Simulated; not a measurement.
Born–Oppenheimer molecular dynamics of C$_{5}$H$_{10}$O (16 atoms, charge 0, multiplicity 1). It starts from a relaxed structure.

These are results of RKS PBE/STO-3G, not measurements.

```
ensemble                      : NVE (velocity Verlet)
time step                     : 1 fs
steps asked                   : 250
starting velocities drawn for : 700 K
seed                          : 668756
```

Frames 1 fs apart, positions in Å, forces in eV/Å.

Velocities at 80 fs (Å/ps):

```
C -2.14 0.75 -10.63
C 4.64 7.49 0.92
C -2.03 -2.52 5.16
O -1.84 2.14 1.61
C -0.88 -4.36 -2.87
C 6.88 -3.23 -1.03
H 12.82 -28.01 27.41
H 4.50 25.53 12.85
H -16.42 -2.27 -0.45
H -25.11 -4.47 33.09
H -9.46 1.12 4.32
H 26.26 -15.57 -0.56
H -1.91 -13.51 15.40
H -7.65 20.59 -22.79
H -20.84 1.77 14.58
H -10.08 3.00 -8.60
```

```xyz
16
Properties=species:S:1:pos:R:3:forces:R:3 time_fs=80 energy_less_start_eV=0.680 T=342
C 1.209 -1.043 1.490 1.55 1.35 -0.55
C 1.090 -1.128 -0.049 -1.65 2.02 1.44
C 0.411 -0.135 -0.711 -0.59 -0.03 -1.57
O 0.207 -0.224 -2.159 -0.23 1.32 1.86
C -0.301 1.139 -0.174 -0.04 -1.51 2.06
C -1.841 1.108 -0.380 0.84 1.69 -0.89
H 0.704 -0.194 1.997 -0.37 -0.09 -0.79
H 0.988 -1.895 2.089 -0.89 -1.96 0.36
H 2.264 -0.867 1.728 0.81 0.13 0.12
H 1.560 -1.899 -0.652 0.40 -0.81 0.06
H 0.809 -1.017 -2.300 0.76 -1.39 -0.91
H 0.057 2.001 -0.673 0.99 1.62 -1.46
H -0.001 1.327 0.912 -0.68 -0.51 -0.99
H -2.128 0.888 -1.409 0.23 0.06 -0.69
H -2.307 0.384 0.198 -1.18 -2.36 1.96
H -2.299 2.064 -0.098 0.05 0.45 0.00
16
Properties=species:S:1:pos:R:3:forces:R:3 time_fs=81 energy_less_start_eV=0.645 T=357
C 1.208 -1.042 1.480 1.46 0.92 0.02
C 1.094 -1.120 -0.048 -1.93 2.18 1.79
C 0.409 -0.137 -0.706 -0.68 0.05 -1.89
O 0.205 -0.222 -2.157 -0.08 1.09 1.87
C -0.302 1.134 -0.176 0.39 -1.06 2.25
C -1.833 1.106 -0.381 -0.64 1.03 -0.79
H 0.715 -0.223 2.021 -0.64 0.50 -0.81
H 0.989 -1.879 2.104 -0.84 -2.09 0.12
H 2.251 -0.868 1.728 1.20 0.18 0.11
H 1.537 -1.907 -0.618 0.70 -1.28 -0.42
H 0.803 -1.023 -2.300 0.62 -1.20 -0.87
H 0.088 1.994 -0.681 0.69 1.25 -1.13
H -0.006 1.312 0.922 -0.71 -0.46 -1.29
H -2.135 0.909 -1.436 0.47 0.00 0.18
H -2.333 0.375 0.222 -0.37 -1.25 0.87
H -2.309 2.069 -0.106 0.35 0.14 -0.01
16
Properties=species:S:1:pos:R:3:forces:R:3 time_fs=82 energy_less_start_eV=0.592 T=382
C 1.207 -1.040 1.469 1.46 0.03 1.13
C 1.096 -1.110 -0.045 -1.79 1.69 1.65
C 0.406 -0.140 -0.703 -0.73 0.10 -2.13
O 0.203 -0.219 -2.154 0.43 0.30 1.65
C -0.303 1.128 -0.176 0.98 -0.09 1.58
C -1.827 1.104 -0.384 -2.14 0.21 -0.37
H 0.720 -0.246 2.037 -0.82 0.93 -0.79
H 0.981 -1.883 2.120 -0.57 -1.50 -0.55
H 2.250 -0.868 1.729 1.16 0.14 0.06
H 1.520 -1.928 -0.589 0.65 -1.14 -0.49
H 0.803 -1.040 -2.308 0.07 -0.43 -0.67
H 0.126 1.998 -0.699 0.08 0.29 -0.41
H -0.018 1.291 0.921 -0.59 -0.33 -1.14
H -2.137 0.930 -1.460 0.63 -0.11 0.86
H -2.363 0.353 0.254 0.60 0.05 -0.38
H -2.316 2.075 -0.115 0.59 -0.15 0.00
16
Properties=species:S:1:pos:R:3:forces:R:3 time_fs=83 energy_less_start_eV=0.642 T=356
C 1.208 -1.038 1.459 1.57 -0.73 2.44
C 1.097 -1.099 -0.041 -1.32 0.57 1.11
C 0.403 -0.142 -0.702 -0.76 0.13 -2.29
O 0.202 -0.215 -2.149 0.95 -0.56 1.28
C -0.303 1.122 -0.175 1.41 0.75 0.44
C -1.822 1.103 -0.386 -3.08 -0.28 -0.01
H 0.717 -0.261 2.045 -0.82 1.08 -0.81
H 0.968 -1.901 2.130 -0.23 -0.66 -1.28
H 2.260 -0.867 1.731 0.71 0.04 -0.03
H 1.510 -1.960 -0.564 0.32 -0.40 -0.23
H 0.804 -1.061 -2.323 -0.53 0.44 -0.38
H 0.164 2.005 -0.721 -0.55 -0.62 0.33
H -0.036 1.268 0.908 -0.33 -0.13 -0.56
H -2.133 0.950 -1.476 0.67 -0.26 1.20
H -2.387 0.332 0.283 1.27 0.94 -1.27
H -2.317 2.080 -0.124 0.72 -0.33 0.06
16
Properties=species:S:1:pos:R:3:forces:R:3 time_fs=84 energy_less_start_eV=0.746 T=304
C 1.210 -1.036 1.451 1.66 -1.07 3.58
C 1.097 -1.087 -0.035 -0.77 -0.73 0.45
C 0.399 -0.144 -0.702 -0.75 0.14 -2.31
O 0.200 -0.212 -2.144 1.22 -1.13 0.87
C -0.301 1.117 -0.174 1.51 1.20 -0.85
C -1.819 1.101 -0.388 -3.30 -0.43 0.27
H 0.707 -0.266 2.046 -0.63 0.93 -0.88
H 0.952 -1.926 2.128 0.07 0.08 -1.76
H 2.277 -0.865 1.732 0.10 -0.09 -0.13
H 1.503 -1.995 -0.542 -0.07 0.54 0.08
H 0.800 -1.078 -2.341 -0.89 1.04 -0.09
H 0.198 2.006 -0.740 -1.01 -1.15 0.85
H -0.057 1.243 0.890 0.00 0.10 0.34
H -2.122 0.967 -1.481 0.59 -0.43 1.15
H -2.399 0.320 0.300 1.56 1.35 -1.71
H -2.311 2.082 -0.132 0.71 -0.34 0.15
16
Properties=species:S:1:pos:R:3:forces:R:3 time_fs=85 energy_less_start_eV=0.771 T=293
C 1.214 -1.036 1.446 1.62 -0.98 4.28
C 1.096 -1.075 -0.030 -0.35 -1.78 -0.11
C 0.394 -0.146 -0.705 -0.66 0.09 -2.17
O 0.200 -0.210 -2.139 1.17 -1.27 0.46
C -0.299 1.113 -0.173 1.31 1.25 -1.88
C -1.819 1.099 -0.390 -2.86 -0.34 0.51
H 0.690 -0.261 2.038 -0.32 0.58 -0.95
H 0.937 -1.949 2.109 0.28 0.56 -1.89
H 2.295 -0.864 1.733 -0.45 -0.17 -0.18
H 1.495 -2.025 -0.519 -0.33 1.28 0.24
H 0.787 -1.085 -2.361 -0.95 1.22 0.13
H 0.221 1.996 -0.751 -1.24 -1.25 1.11
H -0.077 1.219 0.876 0.31 0.28 1.20
H -2.106 0.980 -1.475 0.39 -0.59 0.74
H -2.397 0.321 0.300 1.51 1.32 -1.74
H -2.298 2.081 -0.139 0.58 -0.19 0.25
16
Properties=species:S:1:pos:R:3:forces:R:3 time_fs=86 energy_less_start_eV=0.639 T=363
C 1.218 -1.036 1.444 1.38 -0.61 4.40
C 1.095 -1.066 -0.024 -0.12 -2.36 -0.49
C 0.389 -0.149 -0.709 -0.49 -0.04 -1.85
O 0.200 -0.208 -2.133 0.82 -0.98 0.10
C -0.295 1.109 -0.174 0.91 0.98 -2.12
C -1.822 1.096 -0.392 -1.84 0.05 0.63
H 0.670 -0.251 2.021 0.03 0.17 -0.94
H 0.925 -1.968 2.073 0.37 0.73 -1.67
H 2.308 -0.865 1.731 -0.77 -0.21 -0.15
H 1.484 -2.043 -0.493 -0.42 1.65 0.21
H 0.765 -1.080 -2.378 -0.72 0.96 0.24
H 0.233 1.974 -0.751 -1.20 -0.94 1.08
H -0.095 1.198 0.873 0.48 0.37 1.52
H -2.087 0.988 -1.461 0.11 -0.71 0.04
H -2.379 0.335 0.283 1.11 0.86 -1.34
H -2.279 2.078 -0.143 0.36 0.07 0.34
16
Properties=species:S:1:pos:R:3:forces:R:3 time_fs=87 energy_less_start_eV=0.440 T=464
C 1.224 -1.037 1.446 1.00 -0.04 3.90
C 1.094 -1.058 -0.019 -0.09 -2.39 -0.69
C 0.383 -0.151 -0.715 -0.24 -0.25 -1.35
O 0.201 -0.207 -2.127 0.22 -0.28 -0.19
C -0.291 1.107 -0.176 0.35 0.38 -1.28
C -1.826 1.094 -0.393 -0.37 0.85 0.38
H 0.650 -0.239 1.995 0.32 -0.18 -0.78
H 0.917 -1.979 2.020 0.34 0.58 -1.15
H 2.315 -0.868 1.728 -0.81 -0.20 -0.04
H 1.469 -2.045 -0.466 -0.34 1.57 -0.01
H 0.736 -1.066 -2.394 -0.25 0.30 0.21
H 0.233 1.943 -0.741 -0.87 -0.20 0.74
H -0.108 1.181 0.884 0.49 0.37 1.05
H -2.066 0.988 -1.448 -0.18 -0.76 -0.72
H -2.351 0.357 0.254 0.32 -0.11 -0.46
H -2.258 2.075 -0.144 0.10 0.34 0.40
16
Properties=species:S:1:pos:R:3:forces:R:3 time_fs=88 energy_less_start_eV=0.387 T=491
C 1.231 -1.037 1.451 0.53 0.64 2.87
C 1.093 -1.052 -0.015 -0.23 -1.89 -0.71
C 0.377 -0.153 -0.721 0.08 -0.47 -0.71
O 0.202 -0.206 -2.121 -0.49 0.64 -0.41
C -0.286 1.105 -0.180 -0.39 -0.55 0.28
C -1.830 1.092 -0.394 1.24 2.06 -0.44
H 0.634 -0.229 1.961 0.50 -0.41 -0.48
H 0.912 -1.985 1.956 0.19 0.12 -0.43
H 2.313 -0.872 1.725 -0.56 -0.14 0.14
H 1.451 -2.032 -0.438 -0.10 1.04 -0.39
H 0.705 -1.049 -2.408 0.32 -0.58 0.06
H 0.225 1.910 -0.724 -0.27 0.90 0.11
H -0.117 1.167 0.905 0.41 0.33 0.11
H -2.047 0.982 -1.441 -0.38 -0.71 -1.18
H -2.320 0.377 0.220 -0.72 -1.48 0.79
H -2.235 2.076 -0.141 -0.13 0.50 0.39
16
Properties=species:S:1:pos:R:3:forces:R:3 time_fs=89 energy_less_start_eV=0.526 T=424
C 1.238 -1.038 1.458 0.01 1.22 1.57
C 1.092 -1.047 -0.011 -0.48 -0.95 -0.57
C 0.372 -0.156 -0.729 0.42 -0.66 0.03
O 0.203 -0.205 -2.116 -1.04 1.35 -0.71
C -0.282 1.102 -0.183 -1.17 -1.53 1.84
C -1.833 1.092 -0.395 2.37 3.02 -1.44
H 0.622 -0.223 1.923 0.54 -0.47 -0.06
H 0.908 -1.990 1.888 -0.03 -0.48 0.32
H 2.306 -0.878 1.723 -0.09 -0.06 0.36
H 1.432 -2.009 -0.414 0.26 0.12 -0.86
H 0.677 -1.038 -2.421 0.74 -1.27 -0.09
H 0.214 1.886 -0.706 0.41 2.02 -0.57
H -0.121 1.156 0.928 0.33 0.30 -0.80
H -2.032 0.969 -1.445 -0.46 -0.55 -1.11
H -2.296 0.384 0.194 -1.51 -2.53 1.78
H -2.213 2.082 -0.135 -0.31 0.46 0.32
16
Properties=species:S:1:pos:R:3:forces:R:3 time_fs=90 energy_less_start_eV=0.628 T=370
C 1.245 -1.037 1.467 -0.50 1.35 0.34
C 1.090 -1.043 -0.008 -0.70 0.10 -0.39
C 0.366 -0.159 -0.736 0.74 -0.75 0.80
O 0.203 -0.203 -2.110 -1.19 1.40 -1.26
C -0.279 1.098 -0.185 -1.55 -1.87 2.60
C -1.834 1.095 -0.398 2.41 2.70 -1.72
H 0.616 -0.222 1.885 0.41 -0.36 0.42
H 0.904 -1.999 1.823 -0.19 -0.85 0.90
H 2.298 -0.885 1.724 0.47 0.03 0.56
H 1.415 -1.985 -0.399 0.63 -0.87 -1.31
H 0.656 -1.039 -2.435 0.76 -1.32 -0.04
H 0.207 1.881 -0.693 0.73 2.47 -0.85
H -0.123 1.148 0.943 0.27 0.26 -1.33
H -2.021 0.950 -1.460 -0.42 -0.29 -0.57
H -2.287 0.366 0.184 -1.44 -2.25 1.66
H -2.195 2.092 -0.125 -0.43 0.26 0.19
16
Properties=species:S:1:pos:R:3:forces:R:3 time_fs=91 energy_less_start_eV=0.610 T=374
C 1.252 -1.035 1.476 -0.92 0.81 -0.59
C 1.088 -1.040 -0.004 -0.69 0.66 -0.36
C 0.362 -0.163 -0.742 0.98 -0.70 1.51
O 0.202 -0.200 -2.106 -0.97 0.77 -2.07
C -0.277 1.093 -0.185 -1.32 -1.16 2.24
C -1.834 1.099 -0.401 1.59 1.19 -1.20
H 0.613 -0.224 1.850 0.18 -0.11 0.90
H 0.899 -2.016 1.767 -0.16 -0.69 1.22
H 2.295 -0.891 1.731 0.86 0.09 0.69
H 1.404 -1.970 -0.396 0.83 -1.42 -1.52
H 0.642 -1.052 -2.450 0.44 -0.71 0.24
H 0.207 1.900 -0.689 0.46 1.84 -0.52
H -0.121 1.142 0.945 0.25 0.23 -1.37
H -2.014 0.929 -1.481 -0.35 0.02 0.14
H -2.291 0.327 0.191 -0.67 -0.78 0.64
H -2.180 2.104 -0.114 -0.50 -0.03 0.04
```

Of the whole run (250 fs, mean temperature of the second half 343 K): The conserved energy stayed within 2.6 meV per atom of its start (net change 1.4 meV per atom), so there is no drift, though single steps change it by up to 26 meV in the whole system, a sign of fast motions only just resolved. Over the second half the temperature averaged 0.49 of the 700 K drawn at the start: a run that starts near a minimum puts about half its kinetic energy into the potential. A run of 0.25 ps of so small a system gives no equilibrium averages. Limits of this set-up: minimal basis.

The run took 10 min on 1 thread of Arm Neoverse V1, with other jobs on the host, peak memory 0.07 GiB.
